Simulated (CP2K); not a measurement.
**PBE/TZV2P-MOLOPT-PBE-GTH (core potential) run of CH4 (SMILES C)**

What is the energy change on altering one bond length of CH4 at PBE/TZV2P-MOLOPT-PBE-GTH (core potential)? 

The calculation is run with CP2K 2026.2.

1 further run of the same task is left out (set aside as unsound or not needed).

### Step 1. The system as given

The species is CH4 (5 atoms), meant as a singlet with charge 0. As SMILES, `C`. The shape is that of a PBE0-D4/def2-TZVP optimisation.

Bond lengths: C1–H2 1.090 Å, C1–H3 1.090 Å, C1–H4 1.090 Å, C1–H5 1.090 Å. Angles: H2–C1–H3 109.5°, H2–C1–H4 109.5°, H2–C1–H5 109.5°, H3–C1–H4 109.5°, H3–C1–H5 109.5°, H4–C1–H5 109.5°.

### Step 2. A single-point energy at PBE/TZV2P-MOLOPT-PBE-GTH (core potential)

Input file molecule.xyz:

```xyz
5

C      0.000000     0.000000     0.000000
H      0.159000    -0.243200     1.050200
H     -1.006700     0.395200    -0.132900
H      0.119700    -0.899500    -0.603300
H      0.728100     0.747400    -0.313900
```

Input file calc.inp:

```
&GLOBAL
 PROJECT calc
 RUN_TYPE ENERGY
 PRINT_LEVEL MEDIUM
&END GLOBAL

&FORCE_EVAL
 METHOD QUICKSTEP
 &DFT
  BASIS_SET_FILE_NAME BASIS_MOLOPT_UZH
  POTENTIAL_FILE_NAME POTENTIAL_UZH
  &QS
   METHOD GPW
   EPS_DEFAULT 1.0E-10
  &END QS
  &MGRID
   CUTOFF 400
   REL_CUTOFF 50
   NGRIDS 4
  &END MGRID
  &POISSON
   PERIODIC NONE
   POISSON_SOLVER MULTIPOLE
  &END POISSON
  &SCF
   SCF_GUESS ATOMIC
   EPS_SCF 1.0E-06
   MAX_SCF 150
   ADDED_MOS 5
   &DIAGONALIZATION
    ALGORITHM STANDARD
   &END DIAGONALIZATION
   &MIXING
    METHOD BROYDEN_MIXING
    ALPHA 0.3
    NBUFFER 8
   &END MIXING
  &END SCF
  &XC
   &XC_FUNCTIONAL PBE
   &END XC_FUNCTIONAL
  &END XC
  &PRINT
   &MOMENTS
    PERIODIC F
    REFERENCE COM
    MAX_MOMENT 1
   &END MOMENTS
   &MO ON
    ENERGIES T
    OCCUPATION_NUMBERS T
    NDIGITS 6
    &EACH
     QS_SCF 0
    &END EACH
    ADD_LAST NUMERIC
   &END MO
   &HIRSHFELD OFF
   &END HIRSHFELD
  &END PRINT
 &END DFT
 &SUBSYS
  &CELL
   ABC 8.7 8.6 8.7
   PERIODIC NONE
  &END CELL
  &TOPOLOGY
   COORD_FILE_NAME molecule.xyz
   COORD_FILE_FORMAT XYZ
   &CENTER_COORDINATES
   &END CENTER_COORDINATES
  &END TOPOLOGY
  &KIND C
   BASIS_SET TZV2P-MOLOPT-PBE-GTH-q4
   POTENTIAL GTH-PBE-q4
  &END KIND
  &KIND H
   BASIS_SET TZV2P-MOLOPT-PBE-GTH-q1
   POTENTIAL GTH-PBE-q1
  &END KIND
 &END SUBSYS
&END FORCE_EVAL
```

Launch:

```console
$ OMP_NUM_THREADS=1 cp2k.psmp -i calc.inp > calc.out 2>&1
```

The program printed:

```text
CP2K| version string:                                       CP2K version 2026.2
[...]
 GLOBAL| Method name                                                        CP2K
[...]
 GLOBAL| Run type                                                         ENERGY
[...]
 DFT| Spin restricted Kohn-Sham (RKS) calculation                            RKS
 DFT| Multiplicity                                                             1
[...]
 DFT| Charge                                                                   0
[...]
 FUNCTIONAL| PBE:
 QS| Method:                                                                 GPW
[...]
 QS| Density cutoff [a.u.]:                                                200.0
[...]
 QS| Relative density cutoff [a.u.]:                                        25.0
[...]
                             - Atoms:                                          5
[...]
                             - Spherical basis functions:                     85
[...]
 Number of electrons:                                                          8
[...]
     1 NoMix/Diag. 0.30E+00    1.9     0.80043679        -7.6904846075 -7.69E+00
[...]
    17 Broy./Diag. 0.30E+00    2.4     0.00000086        -8.0755372853 -2.35E-07
  *** SCF run converged in    17 steps ***
[...]
  Overlap energy of the core charge distribution:               0.00000129865073
  Self energy of the core charge distribution:                -18.95692902328747
  Core Hamiltonian energy:                                      6.20751462614664
  Hartree energy:                                               7.85551547442597
  Exchange-correlation energy:                                 -3.18163966126672
  Total energy:                                                -8.07553728533084
[...]
                     Mulliken Population Analysis
 #  Atom  Element  Kind  Atomic population                           Net charge
       1     C        1          3.978574                              0.021426
       2     H        2          1.005330                             -0.005330
       3     H        2          1.005309                             -0.005309
       4     H        2          1.005417                             -0.005417
       5     H        2          1.005370                             -0.005370
 # Total charge                              8.000000                  0.000000
[...]
  Dipole moment [Debye]
    X= -0.3864699E-03 Y= -0.1864752E-03 Z=  0.6457927E-03  Total=      0.0007754
 ENERGY| Total FORCE_EVAL ( QS ) energy [hartree]             -8.075537285330840
[...]
```

Wall time 43 s (1 thread of AMD EPYC 7R43 (Zen 3), shared host); peak memory 1 GiB.

### Step 3. The distorted shape

Input file gas.inp:

```
&GLOBAL
 PROJECT gas
 RUN_TYPE ENERGY
 PRINT_LEVEL MEDIUM
&END GLOBAL
&FORCE_EVAL
 METHOD Quickstep
 &DFT
  BASIS_SET_FILE_NAME BASIS_MOLOPT_UZH
  POTENTIAL_FILE_NAME POTENTIAL_UZH
  CHARGE 0
  MULTIPLICITY 1
  &QS
   METHOD GPW
   EPS_DEFAULT 1.0E-10
  &END QS
  # plane-wave cutoff in Ry
  &MGRID
   CUTOFF 400
   REL_CUTOFF 50
   NGRIDS 4
  &END MGRID
  &POISSON
   PERIODIC NONE
   POISSON_SOLVER MULTIPOLE
  &END POISSON
  # self-consistent field
  &SCF
   SCF_GUESS ATOMIC
   EPS_SCF 1.0E-06
   MAX_SCF 40
   &OT ON
    MINIMIZER DIIS
    PRECONDITIONER FULL_ALL
   &END OT
   &OUTER_SCF
    EPS_SCF 1.0E-06
    MAX_SCF 5
   &END OUTER_SCF
  &END SCF
  &XC
   &XC_FUNCTIONAL PBE
   &END XC_FUNCTIONAL
  &END XC
  # extra output
  &PRINT
   &MOMENTS
    PERIODIC F
    REFERENCE COM
    MAX_MOMENT 1
   &END MOMENTS
   &MO_CUBES
    NLUMO 1
    NHOMO -1
    WRITE_CUBE F
   &END MO_CUBES
   &HIRSHFELD OFF
   &END HIRSHFELD
  &END PRINT
 &END DFT
 # atoms, cell and kinds
 &SUBSYS
  # box in angstrom
  &CELL
   ABC [angstrom] 8.7 9.1 9
   PERIODIC NONE
  &END CELL
  &COORD
   UNIT bohr
   C     -0.1130963     0.8498760     0.5700170
   H      0.1873701     0.3902946     2.5546074
   H     -2.0154836     1.5966957     0.3188724
   H      0.2262002    -1.6998086    -1.1400718
   H      1.2628133     2.2622573    -0.0231680
  &END COORD
  &TOPOLOGY
   &CENTER_COORDINATES
   &END CENTER_COORDINATES
  &END TOPOLOGY
  &KIND C
   BASIS_SET TZV2P-MOLOPT-PBE-GTH-q4
   POTENTIAL GTH-PBE-q4
  &END KIND
  &KIND H
   BASIS_SET TZV2P-MOLOPT-PBE-GTH-q1
   POTENTIAL GTH-PBE-q1
  &END KIND
 &END SUBSYS
&END FORCE_EVAL
```

Launch:

```console
$ OMP_NUM_THREADS=1 cp2k.psmp -i gas.inp -o gas.out
```

The program printed:

```text
CP2K| version string:                                       CP2K version 2026.2
[...]
 GLOBAL| Method name                                                        CP2K
[...]
 GLOBAL| Run type                                                         ENERGY
[...]
 DFT| Spin restricted Kohn-Sham (RKS) calculation                            RKS
 DFT| Multiplicity                                                             1
[...]
 DFT| Charge                                                                   0
[...]
 FUNCTIONAL| PBE:
 QS| Method:                                                                 GPW
[...]
 QS| Density cutoff [a.u.]:                                                200.0
[...]
 QS| Relative density cutoff [a.u.]:                                        25.0
[...]
                             - Atoms:                                          5
[...]
                             - Spherical basis functions:                     85
[...]
 Number of electrons:                                                          8
[...]
     1 OT DIIS     0.15E+00    1.8     0.15961638        -7.0826892886 -7.08E+00
[...]
    17 OT DIIS     0.15E+00    1.7     0.00000087        -8.0033524649 -3.64E-11
  *** SCF run converged in    17 steps ***
[...]
  Overlap energy of the core charge distribution:               0.00000097427922
  Self energy of the core charge distribution:                -18.95692902328747
  Core Hamiltonian energy:                                      5.90110412008876
  Hartree energy:                                               8.10602030642248
  Exchange-correlation energy:                                 -3.05354884236917
  Total energy:                                                -8.00335246486618
[...]
                     Mulliken Population Analysis
 #  Atom  Element  Kind  Atomic population                           Net charge
       1     C        1          4.065773                             -0.065773
       2     H        2          0.976283                              0.023717
       3     H        2          0.976215                              0.023785
       4     H        2          1.005446                             -0.005446
       5     H        2          0.976283                              0.023717
 # Total charge                              8.000000                  0.000000
[...]
  Dipole moment [Debye]
    X= -0.5393030E-01 Y=  0.3994356E+00 Z=  0.2688421E+00  Total=      0.4844929
[...]
 HOMO - LUMO gap [eV] :    6.824285
 ENERGY| Total FORCE_EVAL ( QS ) energy [hartree]             -8.003352464866175
[...]
```

Run time: 37 s. Hardware: 1 thread of AMD EPYC 7R43 (Zen 3), shared host; peak memory 0.7 GiB.

### Step 4. Results

At PBE/TZV2P-MOLOPT-PBE-GTH (core potential):

| quantity | value |
| --- | --- |
| first shape: total energy | -8.07554 Eh |
| first shape: dipole moment | 0.00 D |
| first shape: HOMO energy | -9.41 eV |
| first shape: LUMO energy | 2.48 eV |
| first shape: HOMO–LUMO gap | 11.89 eV |
| distorted shape: total energy | -8.00335 Eh |
| distorted shape: dipole moment | 0.48 D |
| distorted shape: HOMO energy | -7.79 eV |
| distorted shape: LUMO energy | -0.96 eV |
| distorted shape: HOMO–LUMO gap | 6.82 eV |
| energy change with the C1–H4 bond stretched from 1.090 to 1.634 Å | 1.964 eV |

What this shows: With the C1–H4 bond stretched from 1.090 to 1.634 Å the energy rises by 1.96 eV (45 kcal/mol). The first shape isn't relaxed at this level, so the change isn't measured from a minimum.
